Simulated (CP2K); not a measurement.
# DFTB2 run of C2H7N (ethanamine)

What is the vertical ionisation energy of C2H7N (ethanamine) at DFTB2? 

The results are computed with CP2K 2026.2.

3 further runs of the same task are left out: 3 set aside as unsound or not needed.

### Step 1. The system as given

C2H7N: 10 atoms, total charge 0, spin state singlet. SMILES: `CCN`. The shape is that of a PBE0-D4/def2-TZVP optimisation. This is one conformer, not always the lowest.

Bond lengths: C1–C2 1.521 Å, C2–N3 1.454 Å, C1–H4 1.094 Å, C1–H5 1.094 Å, C1–H6 1.094 Å, C2–H7 1.095 Å, C2–H8 1.095 Å, N3–H9 1.013 Å, N3–H10 1.013 Å. Some angles: C1–C2–N3 115.8°, C1–C2–H7 109.6°, C1–C2–H8 109.6°, N3–C2–H7 107.7°, N3–C2–H8 107.7°, C2–C1–H4 111.5°, C2–C1–H5 110.9°, C2–C1–H6 110.9°, C2–N3–H9 110.3°, C2–N3–H10 110.3°.

### Step 2. The energy at DFTB2

Contents of calc.inp:

```
&GLOBAL
  PROJECT calc
  RUN_TYPE ENERGY
  PRINT_LEVEL MEDIUM
&END GLOBAL

&FORCE_EVAL
  METHOD QUICKSTEP
  &DFT
    # Quickstep
    &QS
      METHOD DFTB
      EPS_DEFAULT 1.0E-10
      &DFTB
        SELF_CONSISTENT T
        &PARAMETER
          PARAM_FILE_PATH DFTB/scc
          PARAM_FILE_NAME scc_parameter
          UFF_FORCE_FIELD uff_table
        &END PARAMETER
      &END DFTB
    &END QS
    # cluster boundary conditions
    &POISSON
      PERIODIC NONE
      POISSON_SOLVER ANALYTIC
    &END POISSON
    &SCF
      SCF_GUESS ATOMIC
      EPS_SCF 1.0E-07
      MAX_SCF 50
      &OT
        MINIMIZER DIIS
        PRECONDITIONER FULL_ALL
      &END OT
      &OUTER_SCF
        EPS_SCF 1.0E-07
        MAX_SCF 5
      &END OUTER_SCF
    &END SCF
    # extra output
    &PRINT
      &MOMENTS
        PERIODIC F
        REFERENCE COM
        MAX_MOMENT 1
      &END MOMENTS
      &MO_CUBES
        NLUMO 1
        NHOMO -1
        WRITE_CUBE F
      &END MO_CUBES
      &HIRSHFELD OFF
      &END HIRSHFELD
    &END PRINT
  &END DFT
  # structure
  &SUBSYS
    &CELL
      ABC 13.4 12.6 12.8
      PERIODIC NONE
    &END CELL
    &COORD
      SCALED T
      C    0.43353358   0.54564286   0.43981250
      C    0.49809328   0.45471429   0.47911719
      N    0.58150373   0.48469841   0.54547656
      H    0.37253358   0.51690476   0.39055469
      H    0.47765299   0.60164286   0.39361719
      H    0.40062313   0.58949206   0.50504688
      H    0.52807836   0.41036508   0.41260938
      H    0.45194403   0.39835714   0.52274219
      H    0.55668284   0.52405556   0.60944531
      H    0.62746642   0.53523016   0.50704688
    &END COORD
  &END SUBSYS
&END FORCE_EVAL
```

Command:

```bash
$ OMP_NUM_THREADS=1 cp2k.psmp calc.inp > calc.out
```

Standard output:

```text
CP2K| version string:                                       CP2K version 2026.2
[...]
 GLOBAL| Method name                                                        CP2K
[...]
 GLOBAL| Run type                                                         ENERGY
[...]
                             - Atoms:                                         10
[...]
                             - Spherical basis functions:                     19
[...]
 Number of electrons:                                                         20
[...]
     1 OT DIIS     0.15E+00    0.0     0.44680174        -5.1462577881 -5.15E+00
[...]
    36 OT DIIS     0.15E+00    0.0     0.00000008        -8.4318573837 -5.68E-14
  *** SCF run converged in    36 steps ***
[...]
 TB_DIPOLE| Moment [Debye]         -0.23259430       0.57943022      -0.10603893
 TB_DIPOLE| Derivative [a.u.]       0.00000000       0.00000000       0.00000000
 *** WARNING in qs_scf_post_tb.F:608 :: Printing of MO cube files not ***
 *** implemented for TB methods.                                      ***
 ENERGY| Total FORCE_EVAL ( QS ) energy [hartree]             -8.431857383722432
[...]
```

Run time: 1.2 s. Hardware: 1 thread of Intel Xeon Platinum 8375C at 2.90GHz (Ice Lake), shared host; peak memory 0.21 GiB.

### Step 3. The doublet cation, same level

Contents of run.inp:

```
&global
    project_name run
    run_type ENERGY
    print_level MEDIUM
&end global

&force_eval
    method QUICKSTEP
    &dft
        charge 1
        multiplicity 2
        uks T
        ! Quickstep
        &qs
            method DFTB
            eps_default 1.0E-10
            &dftb
                self_consistent T
                &parameter
                    param_file_path DFTB/scc
                    param_file_name scc_parameter
                    uff_force_field uff_table
                &end parameter
            &end dftb
        &end qs
        ! cluster boundary conditions
        &poisson
            periodic NONE
            poisson_solver ANALYTIC
        &end poisson
        ! SCF settings
        &scf
            scf_guess ATOMIC
            eps_scf 1.0E-07
            max_scf 50
            &ot
                minimizer DIIS
                preconditioner FULL_ALL
            &end ot
            &outer_scf
                eps_scf 1.0E-07
                max_scf 5
            &end outer_scf
        &end scf
        ! extra output
        &print
            &moments
                periodic F
                reference COM
                max_moment 1
            &end moments
            &mo_cubes
                nlumo 1
                nhomo -1
                write_cube F
            &end mo_cubes
            &hirshfeld OFF
            &end hirshfeld
        &end print
    &end dft
    &subsys
        &cell
            abc 13.4 12.6 12.8
            periodic NONE
        &end cell
        &coord
            SCALED T
            C    0.43353358   0.54564286   0.43981250
            C    0.49809328   0.45471429   0.47911719
            N    0.58150373   0.48469841   0.54547656
            H    0.37253358   0.51690476   0.39055469
            H    0.47765299   0.60164286   0.39361719
            H    0.40062313   0.58949206   0.50504688
            H    0.52807836   0.41036508   0.41260938
            H    0.45194403   0.39835714   0.52274219
            H    0.55668284   0.52405556   0.60944531
            H    0.62746642   0.53523016   0.50704688
        &end coord
    &end subsys
&end force_eval
```

Command:

```bash
$ OMP_NUM_THREADS=1 cp2k.psmp -i run.inp -o run.out
```

Standard output:

```text
CP2K| version string:                                       CP2K version 2026.2
[...]
 GLOBAL| Method name                                                        CP2K
[...]
 GLOBAL| Run type                                                         ENERGY
[...]
                             - Atoms:                                         10
[...]
                             - Spherical basis functions:                     19
[...]
 Number of electrons:                                                         10
[...]
     1 OT DIIS     0.15E+00    0.0     0.20073896        -4.9802457882 -4.98E+00
[...]
     8 OT DIIS     0.15E+00    0.0     0.00000002        -8.0563819398 -1.23E-12
  *** SCF run converged in     8 steps ***
[...]
 TB_DIPOLE| Moment [Debye]          0.68420209       0.52490797       0.55167398
 TB_DIPOLE| Derivative [a.u.]       0.00000000       0.00000000       0.00000000
 *** WARNING in qs_scf_post_tb.F:608 :: Printing of MO cube files not ***
 *** implemented for TB methods.                                      ***
 ENERGY| Total FORCE_EVAL ( QS ) energy [hartree]             -8.056381939821227
[...]
```

Run time: 1.8 s. Hardware: 1 thread of Intel Xeon Platinum 8375C at 2.90GHz (Ice Lake), shared host; peak memory 0.21 GiB.

### Step 4. What came out

At DFTB2:

```
                                                quantity        value
                             singlet C2H7N: total energy  -8.43186 Eh
singlet C2H7N: dipole moment (from atomic charges alone)       0.63 D
                            doublet cation: total energy  -8.05638 Eh
      vertical ionisation energy (to the doublet cation)    10.217 eV
```

What this shows: Removing an electron at fixed nuclei costs 10.22 eV (986 kJ/mol). The dipole (singlet C2H7N) comes from point charges on the atoms alone, without atomic dipoles, so it is partial.
